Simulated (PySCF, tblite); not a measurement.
Isomers of C4H7O (doublet state). Computed values, GFN2-xTB/tblite, gas phase, harmonic and unscaled. Against measured fundamentals such values can be off by several per cent, at times by over 20. One conformer each. Open shells enter through the occupations alone, without spin polarisation, and single modes of such species can be off by tens of per cent.

Electronic energies: B3LYP/pcH-1 single points on the GFN2-xTB geometries (PySCF, gas phase).

```tsv
SMILES	electronic energy, lowest = 0 (kcal/mol)
[CH2]OC(=C)C	11.5
[CH2]/C=C\CO	0.0
C=CC[CH]O	9.4
[H]/[C]=C(/C)OC	32.8
C=[C]COC	32.5
```

Question: How do GFN2-xTB zero-point energies change the relative energies?

Answer: 
```json
{"SMILES": "[CH2]/C=C\\CO", "ZPE (kcal/mol)": "60.5", "of it from modes above 1550 cm⁻¹": "31.0", "electronic (kcal/mol)": "0.0", "with ZPE, lowest = 0 (kcal/mol)": "0.0", "lowest mode (cm⁻¹)": "54", "rings": "0"}
{"SMILES": "C=CC[CH]O", "ZPE (kcal/mol)": "60.7", "of it from modes above 1550 cm⁻¹": "33.6", "electronic (kcal/mol)": "9.4", "with ZPE, lowest = 0 (kcal/mol)": "9.6", "lowest mode (cm⁻¹)": "70", "rings": "0"}
{"SMILES": "[CH2]OC(=C)C", "ZPE (kcal/mol)": "59.7", "of it from modes above 1550 cm⁻¹": "33.5", "electronic (kcal/mol)": "11.5", "with ZPE, lowest = 0 (kcal/mol)": "10.7", "lowest mode (cm⁻¹)": "55", "rings": "0"}
{"SMILES": "C=[C]COC", "ZPE (kcal/mol)": "59.4", "of it from modes above 1550 cm⁻¹": "31.7", "electronic (kcal/mol)": "32.5", "with ZPE, lowest = 0 (kcal/mol)": "31.4", "lowest mode (cm⁻¹)": "12i", "rings": "0"}
{"SMILES": "[H]/[C]=C(/C)OC", "ZPE (kcal/mol)": "60.4", "of it from modes above 1550 cm⁻¹": "32.7", "electronic (kcal/mol)": "32.8", "with ZPE, lowest = 0 (kcal/mol)": "32.6", "lowest mode (cm⁻¹)": "49", "rings": "0"}
```

The zero-point energies span 1.3 kcal/mol, from `C=[C]COC` to `C=CC[CH]O`. Slightly imaginary modes are left out of the zero-point energy: `C=[C]COC` 11.7i cm⁻¹. The order is unchanged.

Question: And how do the electronic energies of GFN2-xTB itself compare?

Answer: `[CH2]/C=C\CO` 0.0; `C=CC[CH]O` 8.3; `[CH2]OC(=C)C` 2.7; `C=[C]COC` 25.9; `[H]/[C]=C(/C)OC` 24.4 kcal/mol, lowest = 0. Against the energies above, taken from the same isomer `[CH2]/C=C\CO`, the largest difference is 8.8 kcal/mol.

Question: What do entropy and thermal enthalpy add at 298.15 K and 1 bar (rigid rotor, harmonic oscillator, one conformer each)?

Answer: 
```json
{"SMILES": "[CH2]/C=C\\CO", "point group": "C1", "symmetry number": "1", "S (cal/(mol K))": "78.9", "H − H(0) (kcal/mol)": "4.55", "ZPE + H − H(0) − TS (kcal/mol)": "41.5"}
{"SMILES": "C=CC[CH]O", "point group": "C1", "symmetry number": "1", "S (cal/(mol K))": "79.8", "H − H(0) (kcal/mol)": "4.65", "ZPE + H − H(0) − TS (kcal/mol)": "41.6"}
{"SMILES": "[H]/[C]=C(/C)OC", "point group": "C1", "symmetry number": "1", "S (cal/(mol K))": "80.1", "H − H(0) (kcal/mol)": "4.74", "ZPE + H − H(0) − TS (kcal/mol)": "41.2"}
```

S holds R ln(2S + 1) for the spin.

Not tabulated: `[CH2]OC(=C)C` (point group not settled); `C=[C]COC` (lowest mode only 12i cm⁻¹).

Wall times with 12 atoms in the input: PySCF (5 runs), 21 to 29 s each. They ran on one thread of AMD EPYC 7R43 or Arm Neoverse V1. The times give a sense of scale. The hosts were shared with other jobs.
